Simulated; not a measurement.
# High-frequency dielectric constant of fluorite SrCl₂ at several levels of theory

No measured value is used here.

| level (code) | value | cell (Å³/atom) |
|---|---|---|
| LDA | 3.13 | 26.21 |
| PBE | [?] | 29.09 |
| PBEsol | 3.02 | 27.47 |
| r²SCAN | 2.77 | 28.52 |

What belongs in the gaps?


- PBE, value: 2.88

Each level is taken at its own relaxed cell. Cutoffs differ between the levels. The program's density-functional and Hartree–Fock values are scalar-relativistic unless marked +SOC, with PAW data made under PBE.
